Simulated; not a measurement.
Input for the program: R-CCSD(T)/aug-cc-pV(T+d)Z on H2S (SMILES S). Files ending in .json are basis or fitting sets from the Basis Set Exchange.

Input:
```yaml
crystal:
  periodic: [false, false, false]
  atoms:
    - {symbol: S, position_ang: [0.19928118, 0.05998854, 3.47284555]}
    - {symbol: H, position_ang: [-0.32056861, 1.29037933, 3.33843434]}
    - {symbol: H, position_ang: [-1.00446254, -0.52493055, 3.36797086]}
basis:
  gaussian:
    orbitals: aug-cc-pV_T+d_Z.json
magnetization: {spin_polarized: false}
correlation: {method: ccsd_t, electrons: outside_noble_gas}
scf: {lower_state_search: off}
```

Problem. What total energy does the run end on?

Solution. -398.9436 hartree (reference determinant -398.7158, T1 diagnostic 0.010).
